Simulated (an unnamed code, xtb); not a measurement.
## Relative energy of two isomers of C4H11N

Structure I: `CC(C)(C)N`, a singlet. Structure II: `CCCNC`, a singlet. Both are isolated molecules in the gas phase, relaxed with PBE-D3(BJ)/def2-SVP; the shapes shown needn't be the lowest conformers.

I (Å):

```xyz
16

C    -0.7862   -0.5530   -1.7419
C     0.5476   -0.1590   -1.0876
C     1.0905   -1.3328   -0.2568
C     0.3397    1.0720   -0.1784
N     1.5131    0.0962   -2.1736
H    -1.5496   -0.8053   -0.9789
H    -0.6433   -1.4267   -2.4077
H    -1.1867    0.2817   -2.3553
H     1.2566   -2.2162   -0.9041
H     2.0607   -1.0675    0.2142
H     0.3881   -1.6103    0.5545
H    -0.3879    0.8728    0.6364
H     1.2976    1.3780    0.2926
H    -0.0404    1.9339   -0.7664
H     2.4079    0.3965   -1.7609
H     1.1885    0.9029   -2.7259
```

II (Å):

```xyz
16

C    -0.9588    0.3838    0.5856
C     0.2637   -0.3247    0.0005
C     0.1311   -0.6423   -1.4918
C    -0.2068    0.3206   -3.7054
N    -0.0341    0.5643   -2.2870
H    -1.1864    1.3004    0.0068
H    -0.8039    0.6637    1.6470
H    -1.8569   -0.2669    0.5356
H     1.1727    0.3023    0.1516
H     0.4638   -1.2717    0.5461
H    -0.7688   -1.2804   -1.6525
H     1.0058   -1.2690   -1.8199
H     0.7718    1.1831   -2.1333
H    -0.2727    1.2819   -4.2542
H    -1.1601   -0.2233   -3.8810
H     0.6055   -0.2917   -4.1827
```

Quicker runs give these differences E(II) − E(I): GFN2-xTB +17.6 kJ/mol; HF/STO-3G +14.2 kJ/mol (at GFN2-xTB geometries); r2SCAN-D4/def2-SVP +41.9 kJ/mol (at GFN2-xTB geometries).

**Question.** Estimate E(II) − E(I) at the level CCSD(T)/def2-SVP + ΔMP2/def2-TZVPP.

**Answer.** Calculated at CCSD(T)/def2-SVP + ΔMP2/def2-TZVPP: E(II) − E(I) = +53.6 kJ/mol, so structure I lies lower.

Level by level:

```
                             level             geometry  E(II) − E(I) (kJ/mol)  departure from the last row (kJ/mol)  job, with rough time for the two
                          GFN2-xTB             GFN2-xTB                   +17.6                                 −36.0                      optimisation
                         HF/STO-3G             GFN2-xTB                   +14.2                                 −39.4              single point, 0.32 s
                r2SCAN-D4/def2-SVP             GFN2-xTB                   +41.9                                 −11.7               single point, 2.6 s
               PBE-D3(BJ)/def2-SVP  PBE-D3(BJ)/def2-SVP                   +35.8                                 −17.8                optimisation, 12 s
                       HF/def2-SVP  PBE-D3(BJ)/def2-SVP                   +30.5                                 −23.1           part of the CCSD(T) run
                      MP2/def2-SVP  PBE-D3(BJ)/def2-SVP                   +51.6                                  −2.0           part of the CCSD(T) run
                  CCSD(T)/def2-SVP  PBE-D3(BJ)/def2-SVP                   +47.4                                  −6.2                      single point
CCSD(T)/def2-SVP + ΔMP2/def2-TZVPP  PBE-D3(BJ)/def2-SVP                   +53.6                                                      single point, 32 s
```

As drawn, II has 1 C–N, 1 C–H in place of 1 C–C, 1 N–H.

The levels shown agree on the order. The largest departure from CCSD(T)/def2-SVP + ΔMP2/def2-TZVPP is that of HF/STO-3G, 39.4 kJ/mol. The last row adds to CCSD(T) the change of the MP2 difference between the two basis sets, here +6.2 kJ/mol.

With thermal terms from frequencies at re-optimised GFN2-xTB minima (ideal gas, soft modes damped towards free rotors, one conformer each, 298.15 K, 1 atm): the zero-point term adds +1.3 kJ/mol; ΔH is +54.6 and ΔG +52.8 kJ/mol.

The correlated steps freeze 5 core orbitals. Programs: unnamed code, xtb 6.7.1; the last row on 2 threads of Intel(R) Xeon(R) 6975P-C (Granite Rapids) on a shared host.
